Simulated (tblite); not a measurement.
C$_{2}$H$_{6}$O, charge -1, doublet, at the geometry of the source list (a state made from the parent by changing its charge; the spin is typed, not shown lowest); tblite 0.6.0 with GFN1-xTB.

tblite was given this input:
```
$ tblite run mol.xyz --method gfn1 --charge -1 --spin 1 --grad --json tblite.json --no-restart

# file mol.xyz
9

C     -0.86930000     0.22680000     0.20460000
C      0.39090000    -0.35480000    -0.42720000
O      1.55550000     0.35850000    -0.07850000
H     -1.74190000    -0.32460000    -0.13350000
H     -0.98010000     1.27070000    -0.07670000
H     -0.81650000     0.16210000     1.29060000
H      0.49360000    -1.41380000    -0.14560000
H      0.33390000    -0.29170000    -1.51610000
H      1.63380000     0.36670000     0.88230000
```

**Question.** Predict the main parts of the log of this tblite run.

**Answer.** 
```
xTB calculator
 | screened Coulomb repulsion
 | Coulomb electrostatics
 |  * isotropic Klopman-Ohno-Mataga-Nishimoto electrostatics
 |  * onsite third-order electrostatics
 | DFT-D3(BJ) dispersion correction

halogen bonding energy    0.0000000000000E+00 Eh
repulsion energy          1.2119040700513E-01 Eh
dispersion energy        -1.7759119675547E-03 Eh
number of electrons       2.1000000000000E+01 e
integral cutoff           1.9731147476801E+01 bohr

------------------------------------------------------------
  cycle        total energy    energy error   density error
------------------------------------------------------------
      1     -11.99975140087  -1.2119166E+01   5.5976913E-01
      2     -12.11221175606  -1.1246036E-01   3.3694484E-01
      3     -12.06867074761   4.3541008E-02   2.1929768E-01
      4     -12.07388793877  -5.2171912E-03   1.7629697E-01
      5     -12.14181764537  -6.7929707E-02   8.5973297E-02
      6     -12.15884277207  -1.7025127E-02   5.3750066E-02
      7     -12.15830812185   5.3465023E-04   4.7927420E-02
      8     -12.16047811531  -2.1699935E-03   3.7985451E-02
      9     -12.16221869929  -1.7405840E-03   3.1946122E-02
     10     -12.16146140012   7.5729917E-04   3.3597934E-02
     11     -12.16571781183  -4.2564117E-03   1.6860127E-02
     12     -12.16677831982  -1.0605080E-03   3.6360847E-03
     13     -12.16674947807   2.8841752E-05   4.1690065E-03
     14     -12.16682773049  -7.8252415E-05   8.6581075E-04
     15     -12.16682953054  -1.8000576E-06   5.0436073E-04
     16     -12.16682974269  -2.1214712E-07   4.5906705E-04
     17     -12.16683068544  -9.4274951E-07   6.2579043E-05
     18     -12.16683069373  -8.2865821E-09   1.6666387E-05
------------------------------------------------------------

electronic energy        -1.2286245188766E+01 Eh
total energy             -1.2166830693728E+01 Eh

Post processing:
 | Mayer-Wiberg bond orders

[Info] Tight-binding results written to 'tblite.txt'
[Info] JSON dump of results written to 'tblite.json'
```
